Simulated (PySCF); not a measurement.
Lewis adducts of Ga(Cl)3. Gas-phase values, no solvent. One relaxed conformer stands for each flexible species; it need not be the lowest. Strings in code marks are SMILES.

The four lowest singlet excitations (Tamm–Dancoff). Method: PBE-D3(BJ)/def2-TZVP // PBE-D3(BJ)/def2-SVP (PySCF). Excitations are Tamm–Dancoff values on a coarser integration grid. The basis has no diffuse functions, so Rydberg states are missing or too high.

| state | energy (eV) | wavelength (nm) | oscillator strength |
|---|---|---|---|
| S1 | 6.48 | 191 | 0.001 |
| S2 | 7.61 | 163 | 0.046 |
| S3 | 8.23 | 151 | 0.003 |
| S4 | 8.72 | 142 | 0.015 |

Q: Which member gives these states?
(A) `CO`
(B) [Ga(Cl)3(H2O)]
(C) [Ga(Cl)3(N(CH3)3)]
(D) [Ga(Cl)3(CH3OH)]

A: A, `CO`
